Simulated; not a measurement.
Correlation energies of `NC=C=C(F)F` by basis set

```xyz
9

N    -1.205   -0.729    1.108
C    -0.655   -0.534   -0.128
C     0.408    0.184   -0.413
C     1.467    0.835   -0.748
F     2.708    0.366   -0.739
F     1.509    2.097   -1.155
H    -2.166   -1.018    1.148
H    -0.906   -0.121    1.852
H    -1.160   -1.079   -0.925
```

The species carries charge 0 and has multiplicity 1. Geometry: relaxed with PBE0-D4/def2-TZVP. It is one conformer, not always the lowest. Frozen core, restricted reference, the Gaussian-basis code of the program. CBS rows extrapolate triple and quadruple zeta; past MP2 they add the triple-zeta difference.

```csv
basis,HF (Eh),MP2 corr.,CCSD corr.,(T),CCSD(T) total
def2-TZVPP,?,-1.16396,-1.18140,-0.04875,?
def2-QZVPP,?,-1.25723,–,–,–
CBS(def2),?,?,-1.34377,as TZ,?
```

Problem. Fill in the withheld values. (Best estimate.)

Solution. The program gave: def2-TZVPP HF (Eh): -368.74904; def2-TZVPP CCSD(T) total: -369.97919; def2-QZVPP HF (Eh): -368.76508; CBS(def2) HF (Eh): -368.76728; CBS(def2) MP2 corr.: -1.32632; CBS(def2) CCSD(T) total: -370.15980.

Wall-clock times of runs on this molecule (9 atoms): PBE0-D4/def2-TZVPP single point, 2.1 s; MP2/def2-QZVPP single point, 16 s; PBE0-D4/def2-TZVP relaxation, 28 s; CCSD(T)/def2-TZVPP single point, 2.3 min. They ran on 4 threads of Arm Neoverse V1. The hosts were shared with other jobs. The program was a development build.
